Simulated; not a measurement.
An input:

```yaml
crystal:
  lattice:
    - [-1.9742443957, 1.9805260626, 1.5994654727]
    - [1.9805260626, -1.9742443957, 1.5994654727]
    - [1.9682539208, 1.9682539208, -1.591851037]
  atoms:
    - { symbol: Pa, position: [0.0, 0.0, 0.0] }
hamiltonian:
  xc: r2scanh
  pseudopotentials:
    kind: paw
    paw:
      Pa: "pseudopotentials/Pa.paw"
basis:
  ecutwfc: 500
  fft_grid_basis: typed
kpoints:
  mp_grid: { grid: [7, 7, 6], shift: [0, 0, 0] }
magnetization:
  spin_polarized: false
scf:
  occupations: { method: fermi_dirac, width: 0.1 }
```

Terminal output

```
band count auto-derived: 16 (N_el = 13.0; filled up to band 7; 11 by the electrons, moments and atoms)
Engine: dft, aarch64-unknown-linux-gnu
Pseudopotentials: kind: paw
Pseudopotential: Pa, paw, valence charge 13, recommended cutoff 500 eV (meta_gga) 
Functional definition: r2SCANh
  parameter a = 0.1
  parameter k0 = 0.174
  parameter k1 = 0.065
  parameter a1 = 4.9479
  exchange = (1 - a)*r2scan_x(k0 = k0, k1 = k1, a1 = a1) + a*exact_x
  correlation = r2scan_c
Crystal: 1 atoms, lattice volume = 24.940 Å³
Basis set: ecut = 500 eV, 637 PW (Γ), exchange–correlation on 96×96×96 points (64 copies of the dense FFT grid, shifted against one another)
Bands: 16, of which v1, the nominal top of the filled ones, is band 7 counted from 1 (6 counted from 0)
Symmetry: 4 space group operations
Space group: C2/m (ITA 12), of the structure as read, at distance tolerance 2.9e-5 Å
k-points: 88 of 294
Non-local potential: Pa, projectors of the file, l = 0: 3, l = 1: 2, l = 2: 2, l = 3: 3
PAW form: soft (Blöchl's): semilocal exchange-correlation on the pseudo side does not see the compensation charge
PAW frozen core: Pa, regenerated for the run's functional, and the local potential with it (the file was generated under x = pbe(κ = 0.804, μ = 0.2195149727645171), c = pbe(β = 0.06672455060314922))
PAW one-centre angular grid: Pa, 2702 points (default); XC on 160 Gauss nodes
Initial density: superposition of atomic densities (chi_scale 0.1, normalization cell)
Initial wavefunctions: pseudopotential atomic-orbital guess
Functional: x = r2scan, c = r2scan; τ floored in thin density (d = 2e-4 eV/Å³), warm-up for x = 0.9 r2scan + 0.1 exact, c = r2scan; τ floored in thin density (d = 2e-4 eV/Å³)
iter 1 solved again at ethr=1.63e-2 eV; its pass at ethr=1.00e-1 eV (dr2=2.13e0 eV) is discarded
SCF iter   1: F=—  HF=-13658.211744 eV  |F-HF|=—  |Δ(HF+E_count)|=         —  Δρ=8.57e-2  dr2=2.17e0  dr2_τ=1.99e-2  ethr=1.63e-2  ⟨swp⟩=2.0  Hψ=6668  notcnv=0
SCF iter   2: F=—  HF=-13657.673773 eV  |F-HF|=—  |Δ(HF+E_count)|=   5.38e-1  Δρ=3.83e-2  dr2=4.54e-1  dr2_τ=1.99e-2  ethr=1.63e-2  ⟨swp⟩=2.0  Hψ=2816  notcnv=0
SCF iter   3: F=—  HF=-13657.643359 eV  |F-HF|=—  |Δ(HF+E_count)|=   3.04e-2  Δρ=1.95e-2  dr2=1.05e-1  dr2_τ=2.78e-3  ethr=3.49e-3  ⟨swp⟩=4.2  Hψ=4236  notcnv=0
iter 4 solved again at ethr=2.50e-6 eV; its pass at ethr=8.05e-4 eV (dr2=3.25e-4 eV) is discarded
SCF iter   4: F=—  HF=-13657.632082 eV  |F-HF|=—  |Δ(HF+E_count)|=   1.13e-2  Δρ=1.87e-3  dr2=4.98e-4  dr2_τ=4.81e-4  ethr=2.50e-6  ⟨swp⟩=4.5  Hψ=7148  notcnv=0
eigensolver tolerance schedule calibrated: the retry pair's looser diagonalisation under-reported the residual by θ = 0.35 (0.14/decade); ethr = c·dr2/N_el runs at the constant in force after the calibration composes with the one it found (an armed cap, an earlier calibration), c = 5.2e-2
SCF iter   5: F=—  HF=-13657.633804 eV  |F-HF|=—  |Δ(HF+E_count)|=   1.72e-3  Δρ=1.02e-3  dr2=2.62e-4  dr2_τ=7.64e-6  ethr=1.99e-6  ⟨swp⟩=3.7  Hψ=2928  notcnv=0
SCF iter   6: F=—  HF=-13657.633994 eV  |F-HF|=—  |Δ(HF+E_count)|=   1.91e-4  Δρ=4.85e-4  dr2=7.75e-5  dr2_τ=1.47e-6  ethr=1.05e-6  ⟨swp⟩=3.0  Hψ=2254  notcnv=0
SCF iter   7: F=—  HF=-13657.633983 eV  |F-HF|=—  |Δ(HF+E_count)|=   1.09e-5  Δρ=9.23e-5  dr2=2.82e-6  dr2_τ=1.46e-8  ethr=3.11e-7  ⟨swp⟩=3.7  Hψ=2604  notcnv=0
SCF iter   8: F=—  HF=-13657.633984 eV  |F-HF|=—  |Δ(HF+E_count)|=   1.49e-7  Δρ=1.62e-5  dr2=5.33e-8  dr2_τ=2.03e-9  ethr=1.13e-8  ⟨swp⟩=4.1  Hψ=3161  notcnv=0
SCF iter   9: F=—  HF=-13657.633984 eV  |F-HF|=—  |Δ(HF+E_count)|=   1.52e-8  Δρ=5.81e-6  dr2=9.29e-9  dr2_τ=3.22e-10  ethr=2.14e-10  ⟨swp⟩=4.1  Hψ=3268  notcnv=0
SCF iter  10: F=-13657.633984 eV  HF=-13657.633984 eV  |F-HF|=5.11e-10  |Δ(HF+E_count)|=   1.44e-9  Δρ=1.69e-6  dr2=7.18e-10  dr2_τ=1.22e-11  ethr=3.72e-11  ⟨swp⟩=3.2  Hψ=2422  notcnv=0
SCF 1 converged in 10 iterations: F = -13657.633984 eV  dr2 = 7.18e-10
Initial density: handed on by an earlier stage of this run
Initial wavefunctions: those handed on with the density
Functional: x = 0.9 r2scan + 0.1 exact, c = r2scan; τ floored in thin density (d = 2e-4 eV/Å³)
Frozen-core exchange: fock
iter 1 solved again at ethr=2.75e-4 eV; its pass at ethr=1.00e-1 eV (dr2=6.86e-2 eV) is discarded
SCF iter   1: F=—  HF=-13655.701492 eV  |F-HF|=—  |Δ(HF+E_count)|=         —  Δρ=1.60e-2  dr2=7.56e-2  dr2_τ=8.37e-4  ethr=2.75e-4  ⟨swp⟩=4.0  Hψ=6104  notcnv=0
SCF iter   2: F=—  HF=-13655.684625 eV  |F-HF|=—  |Δ(HF+E_count)|=   1.69e-2  Δρ=3.13e-3  dr2=2.68e-3  dr2_τ=1.58e-3  ethr=2.75e-4  ⟨swp⟩=3.9  Hψ=4237  notcnv=0
SCF iter   3: F=—  HF=-13655.684141 eV  |F-HF|=—  |Δ(HF+E_count)|=   4.84e-4  Δρ=1.17e-3  dr2=2.09e-4  dr2_τ=1.47e-5  ethr=9.97e-6  ⟨swp⟩=3.9  Hψ=3359  notcnv=0
SCF iter   4: F=—  HF=-13655.684437 eV  |F-HF|=—  |Δ(HF+E_count)|=   2.96e-4  Δρ=2.02e-4  dr2=1.48e-5  dr2_τ=5.61e-7  ethr=4.33e-7  ⟨swp⟩=3.2  Hψ=2700  notcnv=0
SCF iter   5: F=-13655.684462 eV  HF=-13655.684463 eV  |F-HF|=9.83e-7  |Δ(HF+E_count)|=   2.53e-5  Δρ=1.14e-4  dr2=4.50e-6  dr2_τ=8.22e-8  ethr=2.42e-8  ⟨swp⟩=3.8  Hψ=3631  notcnv=0  defer=4
SCF 2 stopped early in 5 iterations: F = -13655.684462 eV  dr2 = 4.50e-6
hybrid outer 1: dexx = +5.489e-3 eV, tail = 1.30e-5 eV
Frozen-core exchange: fock
SCF iter   1: F=—  HF=-13655.684494 eV  |F-HF|=—  |Δ(HF+E_count)|=         —  Δρ=7.26e-5  dr2=1.73e-6  dr2_τ=1.45e-8  ethr=4.99e-7  ⟨swp⟩=3.3  Hψ=3003  notcnv=0
iter 2 solved again at ethr=4.59e-10 eV; its pass at ethr=8.03e-9 eV (dr2=5.97e-8 eV) is discarded
SCF iter   2: F=—  HF=-13655.684496 eV  |F-HF|=—  |Δ(HF+E_count)|=   1.99e-6  Δρ=2.30e-5  dr2=2.33e-7  dr2_τ=1.86e-8  ethr=4.59e-10  ⟨swp⟩=4.1  Hψ=5772  notcnv=0  defer=7
SCF iter   3: F=-13655.684497 eV  HF=-13655.684497 eV  |F-HF|=1.16e-8  |Δ(HF+E_count)|=   6.89e-7  Δρ=1.39e-5  dr2=3.81e-8  dr2_τ=8.40e-10  ethr=4.41e-10  ⟨swp⟩=2.4  Hψ=2124  notcnv=0  defer=7
SCF 3 converged in 3 iterations: F = -13655.684497 eV  dr2 = 3.81e-8
hybrid outer 2: dexx = +4.594e-6 eV, tail = 1.03e-7 eV, Δε = 7.96e-3 eV (about 8.87e-4 eV left of the loop's levels)
hybrid SCF converged: 2 outer / 8 inner (+10 warm-up), last move |dexx| = 4.59e-6 eV, tail = 1.03e-7 eV
Stability not checked: this state was not tested for a lower state beside it, because the functional holds exact exchange (a hybrid, or Hartree-Fock), whose exchange loop this test does not read (fock_operator; see scf.lower_state_search)
Free energy (F): -13655.684497 eV
Frozen-core exchange: fock
Harris-Foulkes:  -13655.684497 eV  (|F-HF|=1.16e-8)
Internal energy: -13655.647445 eV  (E = F + TS)
E sigma→0 (E₀):  -13655.665971 eV
Entropy (-TS):   -0.037052 eV (-37.052 meV/atom)
Fermi energy:    20.386344 eV
--- Per-component energies (eV) ---
  E_band       = 46.427534
  E_kinetic    = 251.677427
  E_local      = -276.427481  (includes V_loc(G=0)·N_el)
  E_nonlocal   = 181.947923
  E_hartree    = 89.433230
  E_xc         = -202.702323
  E_vxc        = -180.146800  (∫ρ·V_xc dr)
  E_exx        = -12.114687  (= α·E_x^exact, valence–valence)
  E_paw        = -12486.920664  (= ΣΔE_a)
  E_vpaw       = -94.547595  (= ΣTr[D̂ρ^β])
  E_aug_tail   = 0.000002  (compensation charges beyond the density's cutoff)
  E_vtau       = 9.286267  (kinetic-family band-sum trace: ∫τ·v_τ [+ j·A + Jᵃ·Aᵃ] dr)
  E_ewald      = -1200.635639
  E_core_change = 0.094769  (= ΣΔE_core)
  E_smearing   = -0.037052  (= −TS)
  E_closure    = 0.000000  (closes the sum)
  Σ components = -13655.684497   (vs F -13655.684497, Δ=0.00e0)
--- Band table (eV; the first three rows and the last of 88) ---
  k-point 0: bands = ["-24.3644", "1.9637", "2.0438", "2.5552", "14.9586", "19.5756", "19.5990", "19.8295", "21.4486", "22.7183"]
  k-point 1: bands = ["-24.2511", "0.7905", "2.0320", "2.3349", "16.2582", "19.2199", "19.5206", "21.0154", "21.5279", "22.6778"]
  k-point 2: bands = ["-24.0153", "-1.1691", "1.9199", "2.1708", "16.7638", "19.4436", "20.3127", "21.7427", "21.9353", "22.2426"]
  k-point 87: bands = ["-23.5171", "-1.0666", "-0.8899", "0.8879", "15.6058", "16.2855", "21.4696", "21.7645", "21.8871", "22.4247"]
  guard bands above this table: 6 of the run's 16 bands. The solve was not asked for them (output.publish_guard_bands: true or output.eigenvalues: true publishes all)
```

The run behind this needed 26 s of wall time on 4 threads (processor not recorded). The program was a development build.
